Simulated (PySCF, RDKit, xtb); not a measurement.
**CH2FSi: a search for the lowest isomer**

Task: start from the formula CH2FSi (odd number of electrons), draw up candidate structures, narrow them down in stages, and characterise the one that lies lowest at 298.15 K.

Plan: many cheap relaxations first (GFN2-xTB), then density-functional screening, relaxation at PBE-D3(BJ)/def2-SVP, vibrations (at GFN2-xTB) and a final energy. The numbers are computed, not measured.

1 further run of the same task is left out (set aside as unsound or not needed).

## Step 1: Drawing up candidates

All bonding patterns within simple valence rules are listed by program: one Lewis structure each, at most two rings and one unusual centre or charged pair. O–O, O–halogen and N–halogen bonds and N–N–N chains are not drawn. That gives 4 candidates.

```csv
label,SMILES,spin
c065,FC=[SiH],doublet
c698,[CH]=[SiH]F,doublet
c838,C=[Si]F,doublet
c947,F[C]=[SiH2],doublet
```

Candidates are built by distance geometry, with a force field where one applies, in up to four conformers (letters a to d). 6 starts with atoms placed at random are added, to find patterns that the rules miss.

## Step 2: Search with GFN2-xTB

All 14 starts are relaxed the same way. One of them, c521 (atoms placed at random), in full:

The input, start.xyz:

```xyz
5
c521
C     -0.634310    -0.838360     0.389530
F      1.040790     0.778760     0.243570
Si    -0.134320    -0.423240    -1.067530
H     -0.237830    -0.869080     1.633390
H     -0.393460    -1.733650    -0.513810
```

On the command line:

```console
xtb start.xyz --gfn 2 --opt --uhf 1
```

The program printed, cut to the lines that bear on the results:

```text
* xtb version 6.7.1
[...]
          :  # basis functions                  20          :
[...]
          :  # electrons                        17          :
[...]
          :  Hamiltonian                  GFN2-xTB          :
[...]
          :  net charge                          0          :
          :  unpaired electrons                  1          :
[...]
   *** convergence criteria satisfied after 15 iterations ***
[...]
   *** GEOMETRY OPTIMIZATION CONVERGED AFTER 20 ITERATIONS ***
[...]
   *** convergence criteria satisfied after 3 iterations ***
[...]
         ::                     SUMMARY                     ::
         :::::::::::::::::::::::::::::::::::::::::::::::::::::
         :: total energy              -9.550021886882 Eh    ::
         :: gradient norm              0.000542284692 Eh/a0 ::
         :: HOMO-LUMO gap              2.240213053605 eV    ::
         ::.................................................::
         :: SCC energy                -9.619529430760 Eh    ::
         :: -> isotropic ES            0.019411537438 Eh    ::
         :: -> anisotropic ES          0.000904554535 Eh    ::
         :: -> anisotropic XC         -0.003404035796 Eh    ::
         :: -> dispersion             -0.001921664433 Eh    ::
         :: repulsion energy           0.069507543878 Eh    ::
         :: add. restraining           0.000000000000 Eh    ::
         :: total charge              -0.000000000000 e     ::
         :::::::::::::::::::::::::::::::::::::::::::::::::::::
[...]
         9        1.0000           -0.3193345              -8.6895 (HOMO)
        10                         -0.2370082              -6.4493 (LUMO)
[...]
     #   Z          covCN         q      C6AA      α(0)
     1   6          2.735    -0.220    33.840     9.524
     2   9          0.704    -0.278    12.085     4.105
     3  14          1.589     0.439   184.734    28.928
     4   1          0.925     0.036     2.501     2.473
     5   1          0.925     0.023     2.692     2.566
[...]
     #   Z sym  total        # sym  WBO       # sym  WBO       # sym  WBO
 ---------------------------------------------------------------------------
     1   6      3.631 --     3      1.615     5      0.982     4      0.963
     2   9      1.191 --     3      1.117
     3  14      2.781 --     1      1.615     2      1.117
     4   1      0.999 --     1      0.963
     5   1      0.999 --     1      0.982
 ---------------------------------------------------------------------------
[...]
molecular dipole:
                 x           y           z       tot (Debye)
 q only:        0.120      -0.512      -0.652
   full:        0.183      -0.493      -0.410       1.695
molecular quadrupole (traceless):
[...]
          | TOTAL ENERGY               -9.550021886882 Eh   |
          | GRADIENT NORM               0.000542284692 Eh/α |
          | HOMO-LUMO GAP               2.240213053605 eV   |
           -------------------------------------------------
[...]
```

## Step 3: Distinct minima at GFN2-xTB

14 of the 14 relaxations converged; the search merged 9 into others by its test of bonds and energy. 5 distinct structures remain:

```csv
label,start,SMILES after,spin,energy (kcal/mol)
c838a,drawn and random,C=[Si]F,doublet,0.0
c090,random and drawn,[CH]=[SiH]F,doublet,8.9
c065b,drawn,FC=[SiH],doublet,39.1
c647,random,FC=[SiH],doublet,39.6
c708,random and drawn,F[C]=[SiH2],doublet,45.5
```

GFN2-xTB has no spin polarisation, so it can't rank spin states and is rough for open shells.

## Step 4: Screening with a density functional

A choice of the minima (the low ones first, few conformers of a pattern, up to a cap) and the lowest that fell apart get a single point at r2SCAN-D4/def2-SVP on the tight-binding geometry, and one at HF/STO-3G for comparison. The first, c838a:

The input, mol.xyz:

```xyz
5
CH2FSi
C     -1.644505    -1.479762    -0.314020
F     -0.566055     0.878165     0.731969
Si    -1.114378     0.200926    -0.650067
H     -0.921226    -2.118792     0.183598
H     -2.170607    -2.012683    -1.094744
```

The input, input.py:

```python
from pyscf import gto, dft

mol = gto.M(
    atom='mol.xyz',
    basis='def2-svp',
    spin=1,
    max_memory=3720,
    verbose=3,
)

ks = dft.UKS(mol)
ks.xc = 'r2scan'
ks = ks.density_fit(auxbasis='def2-universal-jkfit')
ks.grids.level = 3
ks.disp = 'd4'
ks.max_cycle = 100
ks.conv_tol = 1e-09
ks.kernel()
if not ks.converged:
    ks = ks.newton().run(ks.mo_coeff, ks.mo_occ)
for _ in range(3):
    mo, _, stable, _ = ks.stability(return_status=True)
    if stable:
        break
    ks.kernel(ks.make_rdm1(mo, ks.mo_occ))

etot = ks.e_tot
print('Final energy', etot)
```

On the command line:

```console
OMP_NUM_THREADS=2 python input.py
```

The program printed:

```text
WARN: HOMO -0.223697949568971 >= LUMO -0.22369794956897

converged SCF energy = -428.300027549115  <S^2> = 0.82737488  2S+1 = 2.0759334
<class 'pyscf.df.df_jk.DFUKS'> wavefunction is stable in the internal stability analysis
Final energy -428.30002754911493
```

It took 44 s on 2 threads of Arm Neoverse V2, shared host; peak memory 0.39 GiB.

Relative energies in kcal/mol, each column from its lowest structure that stays in one piece:

```csv
label,SMILES,spin,GFN2-xTB,HF/STO-3G,r2SCAN-D4/def2-SVP
c838a,C=[Si]F,doublet,0.0,0.0,0.0
c090,[CH]=[SiH]F,doublet,8.9,74.1,38.3
c065b,FC=[SiH],doublet,39.1,22.4,48.3
c647,FC=[SiH],doublet,39.6,25.1,49.8
```

## Step 5: Relaxing the best candidates

3 candidates are relaxed at PBE-D3(BJ)/def2-SVP (chosen among the lowest in one piece). The first, c838a:

The input, calc.py:

```python
from pyscf import gto, dft
from pyscf.geomopt.geometric_solver import kernel as optimise

mol = gto.Mole()
mol.atom = '''
C   -1.644505  -1.479762  -0.314020
F   -0.566055   0.878165   0.731969
Si  -1.114378   0.200926  -0.650067
H   -0.921226  -2.118792   0.183598
H   -2.170607  -2.012683  -1.094744
'''
mol.verbose = 3
mol.spin = 1
mol.basis = 'def2-svp'
mol.max_memory = 3720
mol.build()

mf = dft.UKS(mol)
mf.xc = 'pbe'
mf = mf.density_fit(auxbasis='def2-universal-jkfit')
mf.max_cycle = 100
mf.grids.level = 3
mf.disp = 'd3bj'
mf.conv_tol = 1e-09
converged, mol_eq = optimise(mf, maxsteps=120, convergence_set='GAU')
print('converged:', converged)
print(mol_eq.tostring())

mf.reset(mol_eq)
mol = mol_eq
mf.kernel()
if not mf.converged:
    mf = mf.newton().run(mf.mo_coeff, mf.mo_occ)
etot = mf.e_tot
print(f'total energy: {etot:.8f} hartree')
```

On the command line:

```console
OMP_NUM_THREADS=2 python calc.py
```

The program printed:

```text
#|     Arguments passed to driver run_optimizer():      |#
convergence_set           GAU
maxiter                   120
----------------------------------------------------------
Custom engine selected.
Bonds will be generated from interatomic distances less than 1.20 times sum of covalent radii
15 internal coordinates being used (instead of 15 Cartesians)
Internal coordinate system (atoms numbered from 1):
Distance 1-3
Distance 1-4
Distance 1-5
Distance 2-3
Angle 3-1-4
Angle 3-1-5
Angle 4-1-5
Angle 1-3-2
Dihedral 4-1-3-2
Dihedral 5-1-3-2
Translation-X 1-5
Translation-Y 1-5
Translation-Z 1-5
Rotation-A 1-5
Rotation-B 1-5
Rotation-C 1-5
> ===== Optimization Info: ====
> Job type: Energy minimization
> Maximum number of optimization cycles: 120
> Initial / maximum trust radius (Angstrom): 0.100 / 0.300
> Convergence Criteria:
> Will converge when all 5 criteria are reached:
>  |Delta-E| < 1.00e-06
>  RMS-Grad  < 3.00e-04
>  Max-Grad  < 4.50e-04
>  RMS-Disp  < 1.20e-03
>  Max-Disp  < 1.80e-03
> === End Optimization Info ===

Geometry optimization cycle 1
Cartesian coordinates (Angstrom)
 Atom        New coordinates             dX        dY        dZ
   C  -1.644505  -1.479762  -0.314020    0.000000  0.000000  0.000000
   F  -0.566055   0.878165   0.731969    0.000000  0.000000  0.000000
  Si  -1.114378   0.200926  -0.650067    0.000000  0.000000  0.000000
   H  -0.921226  -2.118792   0.183598    0.000000  0.000000 -0.000000
   H  -2.170607  -2.012683  -1.094744    0.000000  0.000000  0.000000

WARN: Mole.unit (angstrom) is changed to Bohr

WARN: HOMO -0.220453449721964 >= LUMO -0.220453449721965

converged SCF energy = -428.098203240971  <S^2> = 0.77579087  2S+1 = 2.0256267
--------------- DFUKS_Scanner gradients ---------------
         x                y                z
0 C    -0.0007260343    -0.0112123535     0.0004083504
1 F    -0.0054069219    -0.0045981719    -0.0081724984
2 Si     0.0049508931    -0.0016775321     0.0073084087
3 H    -0.0093983339     0.0094786600    -0.0117317946
4 H     0.0103487257     0.0081324026     0.0121864380
----------------------------------------------
cycle 1: E = -428.098203241  dE = -428.098  norm(grad) = 0.031014
Step    0 : Gradient = 1.387e-02/1.794e-02 (rms/max) Energy = -428.0982032410
Hessian Eigenvalues: 2.30000e-02 5.00000e-02 5.00000e-02 ... 3.52942e-01 3.57762e-01 4.51990e-01

Geometry optimization cycle 2
Cartesian coordinates (Angstrom)
 Atom        New coordinates             dX        dY        dZ
   C  -1.620596  -1.486032  -0.349118    0.023909 -0.006270 -0.035098
   F  -0.518010   0.880404   0.735766    0.048045  0.002239  0.003797
  Si  -1.153386   0.234053  -0.638505   -0.039008  0.033127  0.011562
   H  -0.926985  -2.128988   0.235070   -0.005759 -0.010196  0.051472
   H  -2.185535  -2.038093  -1.126419   -0.014928 -0.025410 -0.031675
converged SCF energy = -428.100054431222  <S^2> = 0.77676173  2S+1 = 2.026585
--------------- DFUKS_Scanner gradients ---------------
         x                y                z
0 C    -0.0012883006     0.0014734808    -0.0005839524
1 F    -0.0012463706    -0.0001266972    -0.0027973170
2 Si     0.0019747064    -0.0002205323     0.0041439434
3 H     0.0012015635    -0.0002438546     0.0002230648
4 H    -0.0005922053    -0.0007506262    -0.0007570677
----------------------------------------------
cycle 2: E = -428.100054431  dE = -0.00185119  norm(grad) = 0.00614223
Step    1 : Displace = 4.791e-02/5.681e-02 (rms/max) Trust = 1.000e-01 (=) Grad = 2.747e-03/4.596e-03 (rms/max) E (change) = -428.1000544312 (-1.851e-03) Quality = 1.024
Hessian Eigenvalues: 2.19371e-02 4.98812e-02 5.00000e-02 ... 3.54905e-01 3.87171e-01 4.41885e-01

Geometry optimization cycle 3
Cartesian coordinates (Angstrom)
 Atom        New coordinates             dX        dY        dZ
   C  -1.616319  -1.486044  -0.354142    0.004277 -0.000012 -0.005024
   F  -0.512376   0.868326   0.730849    0.005634 -0.012078 -0.004917
  Si  -1.165086   0.238744  -0.647813   -0.011700  0.004690 -0.009308
   H  -0.930994  -2.125425   0.242174   -0.004008  0.003563  0.007104
   H  -2.182058  -2.041655  -1.126766    0.003476 -0.003562 -0.000346
converged SCF energy = -428.100136479012  <S^2> = 0.77729959  2S+1 = 2.0271158
--------------- DFUKS_Scanner gradients ---------------
         x                y                z
0 C    -0.0005980583     0.0014950790    -0.0009301623
1 F    -0.0002656605     0.0001736263    -0.0011269270
2 Si     0.0005198863    -0.0013087115     0.0022507400
3 H     0.0007062349    -0.0001239781     0.0003983957
4 H    -0.0002291649    -0.0002117596    -0.0003694718
----------------------------------------------
cycle 3: E = -428.100136479  dE = -8.20478e-05  norm(grad) = 0.00357553
Step    2 : Displace = 1.024e-02/1.411e-02 (rms/max) Trust = 1.414e-01 (+) Grad = 1.599e-03/2.655e-03 (rms/max) E (change) = -428.1001364790 (-8.205e-05) Quality = 1.428
Hessian Eigenvalues: 2.24318e-02 4.17492e-02 5.00000e-02 ... 3.54756e-01 3.75203e-01 4.40642e-01

[... 8 lines left out ...]
converged SCF energy = -428.100190559608  <S^2> = 0.7783984  2S+1 = 2.0281996
[... 20 lines left out ...]
converged SCF energy = -428.100213141443  <S^2> = 0.77918741  2S+1 = 2.0289775
[... 20 lines left out ...]
converged SCF energy = -428.100221529487  <S^2> = 0.77961603  2S+1 = 2.0293999
[... 20 lines left out ...]
converged SCF energy = -428.100221641101  <S^2> = 0.77972017  2S+1 = 2.0295026
[... 20 lines left out ...]
converged SCF energy = -428.100222204261  <S^2> = 0.77975785  2S+1 = 2.0295397
[... 21 lines left out ...]
converged SCF energy = -428.100224500969  <S^2> = 0.7797373  2S+1 = 2.0295194
[... 9 lines left out ...]
Step    8 : Displace = 7.725e-04/1.341e-03 (rms/max) Trust = 7.533e-04 (-) Grad = 4.195e-04/7.682e-04 (rms/max) E (change) = -428.1002245010 (-2.297e-06) Quality = 0.749
Hessian Eigenvalues: 4.25926e-03 2.40767e-02 3.93980e-02 ... 3.55835e-01 3.71970e-01 4.19533e-01

Geometry optimization cycle 10
Cartesian coordinates (Angstrom)
 Atom        New coordinates             dX        dY        dZ
   C  -1.606616  -1.482116  -0.378051   -0.000231  0.000071  0.000262
   F  -0.564000   0.883540   0.649265    0.000256 -0.000101 -0.000090
  Si  -1.208129   0.264556  -0.743358   -0.000287 -0.001374  0.000203
   H  -0.929280  -2.091175   0.255769    0.000345  0.001147  0.000397
   H  -2.184461  -2.084344  -1.105347    0.000341 -0.000056  0.000319
converged SCF energy = -428.100226484012  <S^2> = 0.77969241  2S+1 = 2.0294752
--------------- DFUKS_Scanner gradients ---------------
         x                y                z
0 C     0.0000889257    -0.0000845478     0.0000505355
1 F    -0.0000474808    -0.0001639175     0.0000400036
2 Si     0.0001247915     0.0003434369     0.0001063360
3 H    -0.0000281586    -0.0001329409     0.0000210220
4 H    -0.0000507380    -0.0000072312     0.0000309857
----------------------------------------------
cycle 10: E = -428.100226484  dE = -1.98304e-06  norm(grad) = 0.00046439
Step    9 : Displace = 8.055e-04/1.272e-03 (rms/max) Trust = 7.533e-04 (=) Grad = 1.820e-04/3.235e-04 (rms/max) E (change) = -428.1002264840 (-1.983e-06) Quality = 0.989
Hessian Eigenvalues: 7.05425e-03 2.44985e-02 3.50691e-02 ... 3.50099e-01 3.57171e-01 3.95624e-01

Geometry optimization cycle 11
Cartesian coordinates (Angstrom)
 Atom        New coordinates             dX        dY        dZ
   C  -1.607385  -1.482258  -0.377095   -0.000769 -0.000141  0.000956
   F  -0.563770   0.884703   0.647656    0.000231  0.001163 -0.001610
  Si  -1.208918   0.262930  -0.743526   -0.000789 -0.001627 -0.000168
   H  -0.928469  -2.089248   0.256870    0.000810  0.001927  0.001102
   H  -2.183609  -2.085629  -1.104537    0.000851 -0.001285  0.000810
converged SCF energy = -428.100227906367  <S^2> = 0.77965103  2S+1 = 2.0294344
--------------- DFUKS_Scanner gradients ---------------
         x                y                z
0 C     0.0000992415    -0.0000049300     0.0000030470
1 F     0.0000326841    -0.0001004179     0.0001818206
2 Si     0.0000192305     0.0001004185     0.0000091588
3 H    -0.0000427983    -0.0000590561     0.0000030015
4 H    -0.0000169658     0.0000312157     0.0000530055
----------------------------------------------
cycle 11: E = -428.100227906  dE = -1.42235e-06  norm(grad) = 0.000272086
Step   10 : Displace = 1.106e-03/1.446e-03 (rms/max) Trust = 1.065e-03 (+) Grad = 8.604e-05/1.057e-04 (rms/max) E (change) = -428.1002279064 (-1.422e-06) Quality = 1.066
Hessian Eigenvalues: 6.33340e-03 2.15068e-02 2.59928e-02 ... 3.56175e-01 3.71006e-01 3.97497e-01

Geometry optimization cycle 12
Cartesian coordinates (Angstrom)
 Atom        New coordinates             dX        dY        dZ
   C  -1.608424  -1.482519  -0.375113   -0.001039 -0.000261  0.001982
   F  -0.564958   0.887785   0.641934   -0.001189  0.003082 -0.005722
  Si  -1.211476   0.260940  -0.746628   -0.002558 -0.001990 -0.003102
   H  -0.926524  -2.084735   0.260112    0.001945  0.004513  0.003242
   H  -2.181771  -2.089834  -1.101356    0.001838 -0.004206  0.003181
converged SCF energy = -428.100228774342  <S^2> = 0.77960236  2S+1 = 2.0293865
--------------- DFUKS_Scanner gradients ---------------
         x                y                z
0 C     0.0000466760     0.0000581754    -0.0000050717
1 F     0.0001147347    -0.0000432841     0.0003262043
2 Si    -0.0000678345    -0.0001005022    -0.0001116718
3 H    -0.0000326689     0.0000177763    -0.0000223739
4 H     0.0000364769     0.0000587724     0.0000643009
----------------------------------------------
cycle 12: E = -428.100228774  dE = -8.67975e-07  norm(grad) = 0.000406216
Step   11 : Displace = 1.575e-03/2.242e-03 (rms/max) Trust = 1.507e-03 (+) Grad = 1.657e-04/2.465e-04 (rms/max) E (change) = -428.1002287743 (-8.680e-07) Quality = 0.531
Hessian Eigenvalues: 4.08771e-03 1.71016e-02 2.59352e-02 ... 3.56335e-01 3.85893e-01 4.26259e-01

Geometry optimization cycle 13
Cartesian coordinates (Angstrom)
 Atom        New coordinates             dX        dY        dZ
   C  -1.609013  -1.483110  -0.372519   -0.000589 -0.000591  0.002593
   F  -0.567052   0.892464   0.633800   -0.002094  0.004679 -0.008133
  Si  -1.214748   0.258941  -0.751156   -0.003271 -0.001999 -0.004529
   H  -0.923963  -2.079566   0.264819    0.002561  0.005169  0.004707
   H  -2.179688  -2.095631  -1.096429    0.002083 -0.005797  0.004927
converged SCF energy = -428.100229004726  <S^2> = 0.77957271  2S+1 = 2.0293572
--------------- DFUKS_Scanner gradients ---------------
         x                y                z
0 C    -0.0000359289     0.0000700014    -0.0000268065
1 F     0.0001389068    -0.0000140149     0.0003302871
2 Si    -0.0000652981    -0.0001433767    -0.0000931781
3 H     0.0000071091     0.0000622161    -0.0000109414
4 H     0.0000577500     0.0000491172     0.0000506547
----------------------------------------------
cycle 13: E = -428.100229005  dE = -2.30384e-07  norm(grad) = 0.00042585
Step   12 : Displace = 1.380e-03/1.966e-03 (rms/max) Trust = 1.507e-03 (=) Grad = 1.752e-04/2.665e-04 (rms/max) E (change) = -428.1002290047 (-2.304e-07) Quality = 0.138
Hessian Eigenvalues: 1.46894e-03 2.03001e-02 2.88693e-02 ... 3.56192e-01 3.68904e-01 4.03554e-01

Geometry optimization cycle 14
Cartesian coordinates (Angstrom)
 Atom        New coordinates             dX        dY        dZ
   C  -1.608788  -1.483817  -0.370027    0.000225 -0.000707  0.002492
   F  -0.569683   0.897268   0.625524   -0.002631  0.004804 -0.008276
  Si  -1.217736   0.257416  -0.756158   -0.002988 -0.001525 -0.005002
   H  -0.921498  -2.075327   0.269624    0.002464  0.004239  0.004805
   H  -2.178043  -2.101191  -1.090941    0.001644 -0.005560  0.005488
converged SCF energy = -428.100229006981  <S^2> = 0.77956987  2S+1 = 2.0293544
--------------- DFUKS_Scanner gradients ---------------
         x                y                z
0 C    -0.0000925318     0.0000364756    -0.0000416825
1 F     0.0001129814    -0.0000164128     0.0002562796
2 Si    -0.0000142188    -0.0000735853    -0.0000194405
3 H     0.0000384708     0.0000742679     0.0000092376
4 H     0.0000586586     0.0000355968     0.0000415376
----------------------------------------------
cycle 14: E = -428.100229007  dE = -2.25577e-09  norm(grad) = 0.00033144
Step   13 : Displace = 6.986e-04/1.016e-03 (rms/max) Trust = 6.899e-04 (-) Grad = 1.263e-04/1.949e-04 (rms/max) E (change) = -428.1002290070 (-2.256e-09) Quality = 0.001
Hessian Eigenvalues: 1.46894e-03 2.03001e-02 2.88693e-02 ... 3.56192e-01 3.68904e-01 4.03554e-01
Converged! =D

converged: True
C          -1.60878770       -1.48381676       -0.37002732
F          -0.56968303        0.89726783        0.62552449
Si         -1.21773576        0.25741575       -0.75615828
H          -0.92149844       -2.07532665        0.26962419
H          -2.17804340       -2.10119092       -1.09094142

WARN: HOMO -0.226150791414925 >= LUMO -0.226150791414926

converged SCF energy = -428.100229007114  <S^2> = 0.77957018  2S+1 = 2.0293547
total energy: -428.10022901 hartree
```

It took 39 s on 2 threads of Arm Neoverse V2, shared host; peak memory 0.58 GiB.

Energy change by step (eV): 0.0000, -0.0504, -0.0526, -0.0541, -0.0547, -0.0549, -0.0549, -0.0549, -0.0550, -0.0551, -0.0551, -0.0551, -0.0551, -0.0551.

After the run. Bond lengths: C1–Si3 1.826 Å, F2–Si3 1.655 Å, C1–H4 1.110 Å, C1–H5 1.107 Å. Angles: C1–Si3–F2 106.0°, Si3–C1–H4 119.8°, Si3–C1–H5 120.3°, H4–C1–H5 113.4°.

## Step 6: The relaxed candidates

```csv
label,spin,r2SCAN-D4/def2-SVP (kcal/mol),"PBE-D3(BJ)/def2-SVP, relaxed (kcal/mol)",time
c838a,doublet,0.0,0.0,39 s
c090,doublet,38.3,25.2,34 s
c065b,doublet,48.3,41.6,28 s
```

c838a: Bond lengths: C1–Si3 1.826 Å, F2–Si3 1.655 Å, C1–H4 1.110 Å, C1–H5 1.107 Å. Angles: C1–Si3–F2 106.0°, Si3–C1–H4 119.8°, Si3–C1–H5 120.3°, H4–C1–H5 113.4°.

c090: Bond lengths: C1–Si3 1.676 Å, F2–Si3 1.636 Å, Si3–H4 1.484 Å, C1–H5 1.090 Å. Angles: C1–Si3–F2 125.2°, C1–Si3–H4 126.7°, F2–Si3–H4 108.1°, Si3–C1–H5 174.0°.

c065b: Bond lengths: C1–F2 1.335 Å, C1–Si3 1.835 Å, C1–H4 1.115 Å, Si3–H5 1.537 Å. Angles: F2–C1–Si3 124.4°, F2–C1–H4 110.4°, Si3–C1–H4 123.1°, C1–Si3–H5 93.7°.

(Part 1 of 2 ends here.)
